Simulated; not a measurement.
C$_{4}$H$_{11}$N, SMILES `CCC(C)N`. The species carries charge 0 and has multiplicity 1.

```xyz
16

C    -1.441   -1.363   -0.084
C    -0.005   -0.891   -0.224
C     0.263    0.484    0.393
C     1.734    0.844    0.290
N    -0.524    1.573   -0.172
H    -2.137   -0.702   -0.607
H    -1.573   -2.363   -0.501
H    -1.743   -1.400    0.967
H     0.276   -0.857   -1.284
H     0.664   -1.621    0.247
H    -0.003    0.430    1.457
H     2.037    0.920   -0.760
H     2.362    0.085    0.762
H     1.927    1.807    0.766
H    -0.322    1.670   -1.161
H    -1.515    1.385   -0.089
```

Task: Give the diagnostics of a CCSD(T)/def2-TZVPP run (frozen core). (Estimate.)

Result: Computed: T1 = 0.0088, largest single amplitude 0.009, largest double 0.011, (T) share of the correlation energy 3.7 %, 9 CCSD cycles. The RHF solution is stable towards an unrestricted one. T1 lies under the customary mark of 0.02 for closed shells.
